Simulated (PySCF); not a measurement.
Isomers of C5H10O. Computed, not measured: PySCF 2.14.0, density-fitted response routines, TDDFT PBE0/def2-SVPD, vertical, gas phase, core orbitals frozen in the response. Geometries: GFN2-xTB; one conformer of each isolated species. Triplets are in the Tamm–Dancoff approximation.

Question: Rank by computed S1–T1 gap, lowest first.
A. `C=C(CC)CO`
B. `O(CC)CC=C`
C. `C[C@H](O)C1CC1`
D. `CCC[C@@H]1CO1`

Answer: D (0.15 eV), C (0.27 eV), B (2.02 eV), A (2.28 eV).

```json
{"SMILES": "CCC[C@@H]1CO1", "S1−T1 (eV)": "0.15", "S1 (eV)": "7.57", "T1 (eV)": "7.43", "S1 mainly": "H→L (92%)", "T1 mainly": "H→L (83%)", "f(S1)": "0.015"}
{"SMILES": "C[C@H](O)C1CC1", "S1−T1 (eV)": "0.27", "S1 (eV)": "7.02", "T1 (eV)": "6.75", "S1 mainly": "H→L (90%)", "T1 mainly": "H→L (82%)", "f(S1)": "0.015"}
{"SMILES": "C=CCOCC", "S1−T1 (eV)": "2.02", "S1 (eV)": "6.44", "T1 (eV)": "4.42", "S1 mainly": "H→L (86%)", "T1 mainly": "H-1→L (54%)", "f(S1)": "0.025"}
{"SMILES": "C=C(CC)CO", "S1−T1 (eV)": "2.28", "S1 (eV)": "6.67", "T1 (eV)": "4.39", "S1 mainly": "H→L+1 (83%)", "T1 mainly": "H→L (84%)", "f(S1)": "0.027"}
```

H and L stand for HOMO and LUMO. For `C=CCOCC` and `C=C(CC)CO` the leading configurations of S1 and T1 differ. Singlets come from full response and triplets from the Tamm–Dancoff approximation.

Run times: 4 timed runs behind this (TDDFT PBE0/def2-SVPD; inputs of 16 atoms) took 27 to 83 s of wall time each, on one thread of Arm Neoverse V2 or Intel Xeon Platinum 8488C (where recorded). Some hosts were shared with other jobs.
